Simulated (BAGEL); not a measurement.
# C5H10 (2-methyl-2-butene) at PBE0/cc-pVDZ (density fitting with cc-pvqz-jkfit)

Aim: the energy change on altering one bond length of C5H10 (2-methyl-2-butene) at PBE0/cc-pVDZ (density fitting with cc-pvqz-jkfit), from 2 runs. 

The results are computed with BAGEL 1.2.2.

### 1 Starting point

C5H10 has 15 atoms, charge 0, and is taken as a singlet. SMILES: `CC=C(C)C`. The coordinates come from a PBE0-D4/def2-TZVP relaxation.

Bond lengths: C1–C2 1.491 Å, C2–C3 1.333 Å, C3–C4 1.497 Å, C3–C5 1.496 Å, C1–H6 1.095 Å, C1–H7 1.095 Å, C1–H8 1.090 Å, C2–H9 1.089 Å, C4–H10 1.096 Å, C4–H11 1.096 Å, C4–H12 1.091 Å, C5–H13 1.095 Å, C5–H14 1.095 Å, C5–H15 1.089 Å. Some angles: C1–C2–C3 128.2°, C2–C3–C4 120.8°, C2–C3–C5 124.8°, C4–C3–C5 114.4°, C1–C2–H9 115.0°, C3–C2–H9 116.8°, C2–C1–H6 110.8°, C2–C1–H7 110.8°, C2–C1–H8 113.1°, C3–C4–H10 111.0°.

### 2 The energy at PBE0/cc-pVDZ (density fitting with cc-pvqz-jkfit)

input.json

```json
{ "bagel" : [

{
  "title" : "molecule",
  "basis" : "cc-pvdz.json",
  "df_basis" : "cc-pvqz-jkfit",
  "angstrom" : true,
  "geometry" : [
    { "atom" : "C", "xyz" : [      -1.626120,       0.179450,       1.330020 ] },
    { "atom" : "C", "xyz" : [      -0.305100,      -0.372530,       0.915100 ] },
    { "atom" : "C", "xyz" : [       0.384760,      -0.114360,      -0.196450 ] },
    { "atom" : "C", "xyz" : [       1.708560,      -0.768260,      -0.446310 ] },
    { "atom" : "C", "xyz" : [      -0.059710,       0.816790,      -1.279750 ] },
    { "atom" : "H", "xyz" : [      -2.356300,      -0.624270,       1.471640 ] },
    { "atom" : "H", "xyz" : [      -1.546020,       0.698280,       2.291000 ] },
    { "atom" : "H", "xyz" : [      -2.042380,       0.881800,       0.608110 ] },
    { "atom" : "H", "xyz" : [       0.141130,      -1.073930,       1.618460 ] },
    { "atom" : "H", "xyz" : [       1.689940,      -1.348680,      -1.375470 ] },
    { "atom" : "H", "xyz" : [       2.499640,      -0.019340,      -0.564270 ] },
    { "atom" : "H", "xyz" : [       1.989830,      -1.436860,       0.368650 ] },
    { "atom" : "H", "xyz" : [       0.676860,       1.614650,      -1.424320 ] },
    { "atom" : "H", "xyz" : [      -0.131040,       0.285520,      -2.235080 ] },
    { "atom" : "H", "xyz" : [      -1.024030,       1.281750,      -1.081320 ] }
  ]
},

{ "title" : "ks", "xc_func" : "pbe0" },

{ "title" : "print", "file" : "orbitals.molden", "orbitals" : true }

]}
```

The basis set cc-pVDZ is read from a file made from the Basis Set Exchange's data (not shown).

Run with:

```sh
$ BAGEL_NUM_THREADS=1 BAGEL input.json > input.out
```

What it wrote:

```text
* using 1 threads per process

  ===============================================================
  ===============================================================

  *** Geometry ***

  { "atom" : "C", "xyz" : [     -3.072921,      0.339111,      2.513374 ] },
  { "atom" : "C", "xyz" : [     -0.576555,     -0.703980,      1.729288 ] },
  { "atom" : "C", "xyz" : [      0.727091,     -0.216109,     -0.371237 ] },
  { "atom" : "C", "xyz" : [      3.228710,     -1.451801,     -0.843404 ] },
  { "atom" : "C", "xyz" : [     -0.112836,      1.543509,     -2.418377 ] },
  { "atom" : "H", "xyz" : [     -4.452762,     -1.179699,      2.780997 ] },
  { "atom" : "H", "xyz" : [     -2.921554,      1.319558,      4.329363 ] },
  { "atom" : "H", "xyz" : [     -3.859539,      1.666360,      1.149161 ] },
  { "atom" : "H", "xyz" : [      0.266697,     -2.029434,      3.058446 ] },
  { "atom" : "H", "xyz" : [      3.193524,     -2.548636,     -2.599262 ] },
  { "atom" : "H", "xyz" : [      4.723635,     -0.036547,     -1.066316 ] },
  { "atom" : "H", "xyz" : [      3.760234,     -2.715272,      0.696648 ] },
  { "atom" : "H", "xyz" : [      1.279080,      3.051246,     -2.691575 ] },
  { "atom" : "H", "xyz" : [     -0.247630,      0.539555,     -4.223689 ] },
  { "atom" : "H", "xyz" : [     -1.935136,      2.422156,     -2.043399 ] },

  Number of auxiliary basis functions:     1040

  Since a DF basis is specified, we compute 2- and 3-index integrals:
    o Being stored without compression. Storage requirement is 0.120 GB

  Number of basis functions:      120
  Number of electrons      :       40

    * METHOD: MOLECULE                             2.22

  *** Kohn-Sham DFT ***

    * Removing 29988 points whose weight is below 1.00e-10
    * Grid points: 193602

  === Nuclear Repulsion ===
   175.1962830288

       - DIIS with orbital gradients will be used.

  === KS iteration (pbe0 / cc-pvdz.json) ===
      0       -150.16754889          0.09819769           1.33
      1       -132.16310320          0.13928254           1.20
      2       -143.42205545          0.14582098           1.17
      3       -183.64132342          0.08928381           1.24
      4       -195.16690644          0.03202864           1.16
      5       -196.13946403          0.01278197           1.17
      6       -196.28360882          0.00428230           1.19
      7       -196.29907867          0.00097708           1.16
      8       -196.29976670          0.00045720           1.16
      9       -196.29992899          0.00010758           1.17
     10       -196.29994045          0.00002239           1.20
     11       -196.29994086          0.00000720           1.16
     12       -196.29994090          0.00000212           1.16
     13       -196.29994091          0.00000084           1.16
     14       -196.29994091          0.00000029           1.17
     15       -196.29994091          0.00000005           1.19
     16       -196.29994091          0.00000003           1.16
     17       -196.29994091          0.00000001           1.17
    * SCF iteration converged.

    * Permanent dipole moment:
           (    0.005068,    -0.046726,     0.072088) a.u.

    * METHOD: KS                                  24.05

    * METHOD: PRINT                                0.03

  ===============================================================
```

Run time: 27 s. Hardware: 1 thread of Intel Xeon Platinum 8259CL at 2.50GHz (Skylake/Cascade Lake), shared host; peak memory 1 GiB.

### 3 The distorted shape at the same level

dft.json

```json
{ "bagel": [

{
  "title": "molecule",
  "basis": "cc-pvdz.json",
  "df_basis": "cc-pvqz-jkfit",
  "angstrom": "true",
  "geometry": [
    { "atom": "C", "xyz": [   -1.759978,    0.389853,    1.119029 ] },
    { "atom": "C", "xyz": [   -0.438958,   -0.162127,    0.704109 ] },
    { "atom": "C", "xyz": [    0.250902,    0.096043,   -0.407441 ] },
    { "atom": "C", "xyz": [    1.574702,   -0.557857,   -0.657301 ] },
    { "atom": "C", "xyz": [   -0.193568,    1.027193,   -1.490741 ] },
    { "atom": "H", "xyz": [   -2.490158,   -0.413867,    1.260649 ] },
    { "atom": "H", "xyz": [   -1.679878,    0.908683,    2.080009 ] },
    { "atom": "H", "xyz": [   -2.176238,    1.092203,    0.397119 ] },
    { "atom": "H", "xyz": [    0.141130,   -1.073930,    1.618460 ] },
    { "atom": "H", "xyz": [    1.556082,   -1.138277,   -1.586461 ] },
    { "atom": "H", "xyz": [    2.365782,    0.191063,   -0.775261 ] },
    { "atom": "H", "xyz": [    1.855972,   -1.226457,    0.157659 ] },
    { "atom": "H", "xyz": [    0.543002,    1.825053,   -1.635311 ] },
    { "atom": "H", "xyz": [   -0.264898,    0.495923,   -2.446071 ] },
    { "atom": "H", "xyz": [   -1.157888,    1.492153,   -1.292311 ] }
  ]
},
{
  "title": "ks",
  "xc_func": "pbe0",
  "charge": 0
},
{
  "title": "print",
  "file": "orbitals.molden",
  "orbitals": "true"
}

]}
```

The basis set cc-pVDZ is read from a file made from the Basis Set Exchange's data (not shown).

Run with:

```sh
$ BAGEL_NUM_THREADS=1 BAGEL dft.json > dft.out
```

What it wrote:

```text
* using 1 threads per process

  ===============================================================
  ===============================================================

  *** Geometry ***

  { "atom" : "C", "xyz" : [     -3.325876,      0.736715,      2.114658 ] },
  { "atom" : "C", "xyz" : [     -0.829510,     -0.306376,      1.330573 ] },
  { "atom" : "C", "xyz" : [      0.474136,      0.181495,     -0.769952 ] },
  { "atom" : "C", "xyz" : [      2.975756,     -1.054197,     -1.242119 ] },
  { "atom" : "C", "xyz" : [     -0.365791,      1.941113,     -2.817092 ] },
  { "atom" : "H", "xyz" : [     -4.705717,     -0.782095,      2.382281 ] },
  { "atom" : "H", "xyz" : [     -3.174509,      1.717162,      3.930647 ] },
  { "atom" : "H", "xyz" : [     -4.112494,      2.063965,      0.750446 ] },
  { "atom" : "H", "xyz" : [      0.266697,     -2.029434,      3.058446 ] },
  { "atom" : "H", "xyz" : [      2.940569,     -2.151032,     -2.997977 ] },
  { "atom" : "H", "xyz" : [      4.470680,      0.361057,     -1.465031 ] },
  { "atom" : "H", "xyz" : [      3.507279,     -2.317668,      0.297932 ] },
  { "atom" : "H", "xyz" : [      1.026125,      3.448850,     -3.090290 ] },
  { "atom" : "H", "xyz" : [     -0.500585,      0.937159,     -4.622404 ] },
  { "atom" : "H", "xyz" : [     -2.188091,      2.819761,     -2.442114 ] },

  Number of auxiliary basis functions:     1040

  Since a DF basis is specified, we compute 2- and 3-index integrals:
    o Being stored without compression. Storage requirement is 0.120 GB

  Number of basis functions:      120
  Number of electrons      :       40

    * METHOD: MOLECULE                             2.14

  *** Kohn-Sham DFT ***

    * Removing 29606 points whose weight is below 1.00e-10
    * Grid points: 193984

  === Nuclear Repulsion ===
   173.9730874823

       - DIIS with orbital gradients will be used.

  === KS iteration (pbe0 / cc-pvdz.json) ===
      0       -150.06020861          0.09775465           1.36
      1       -132.71471024          0.13876767           1.17
      2       -141.86687752          0.14258464           1.16
      3       -184.01673229          0.08709815           1.22
      4       -195.08882226          0.03199250           1.18
      5       -196.03866945          0.01476173           1.19
      6       -196.22629876          0.00638190           1.20
      7       -196.25643698          0.00290907           1.18
      8       -196.26089624          0.00183027           1.18
      9       -196.26373657          0.00021383           1.19
     10       -196.26378730          0.00007048           1.22
     11       -196.26379200          0.00001994           1.28
     12       -196.26379230          0.00000697           1.24
     13       -196.26379234          0.00000274           1.23
     14       -196.26379235          0.00000113           1.27
     15       -196.26379235          0.00000024           1.20
     16       -196.26379235          0.00000019           1.18
     17       -196.26379235          0.00000003           1.20
     18       -196.26379235          0.00000001           1.18
     19       -196.26379235          0.00000001           1.20
     20       -196.26379235          0.00000000           1.18
    * SCF iteration converged.

    * Permanent dipole moment:
           (    0.066000,    -0.139856,     0.163646) a.u.

    * METHOD: KS                                  28.16

    * METHOD: PRINT                                0.03

  ===============================================================
```

Run time: 31 s. Hardware: 1 thread of Intel Xeon Platinum 8259CL at 2.50GHz (Skylake/Cascade Lake), shared host; peak memory 1.1 GiB.

### 4 Results

Level: PBE0/cc-pVDZ (density fitting with cc-pvqz-jkfit).

```
                                                         quantity          value
                                        first shape: total energy  -196.29994 Eh
                                       first shape: dipole moment         0.22 D
                                         first shape: HOMO energy       -6.49 eV
                                         first shape: LUMO energy        1.08 eV
                                       first shape: HOMO–LUMO gap        7.57 eV
                                    distorted shape: total energy  -196.26379 Eh
                                   distorted shape: dipole moment         0.57 D
                                     distorted shape: HOMO energy       -6.56 eV
                                     distorted shape: LUMO energy        1.05 eV
                                   distorted shape: HOMO–LUMO gap        7.61 eV
energy change with the C2–H9 bond stretched from 1.089 to 1.416 Å       0.984 eV
```

What this shows: With the C2–H9 bond stretched from 1.089 to 1.416 Å the energy rises by 0.98 eV (22.7 kcal/mol). The first shape isn't relaxed at this level, so the change isn't measured from a minimum.
